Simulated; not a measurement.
System: zinc-blende HgS (metastable phase). Method: r²SCANh (PAW).

Run with plane-wave cutoff 520 eV, 8×8×8 k mesh, Fermi–Dirac smearing 0.01 eV, scalar-relativistic PAW data made under PBE.

Cell (relaxed at this level):

```
CELL_PARAMETERS angstrom
      0.00000     2.95571     2.95571
      2.95571     0.00000     2.95571
      2.95571     2.95571     0.00000
ATOMIC_POSITIONS crystal
  Hg 0.00000 0.00000 0.00000
  S  0.25000 0.25000 0.25000
```

Question: Predict the bulk modulus, band gap and pressure derivative B′ of the bulk modulus.

Answer: 
* **bulk modulus**: 61.1 GPa
* **band gap**: 0.29 eV (on the SCF k mesh)
* **pressure derivative B′ of the bulk modulus**: 4.8

Spin–orbit coupling is not included; it can close the smallest gap of 0.29 eV.

Computed values are for the static lattice.

The result took very roughly 19 core-minutes.
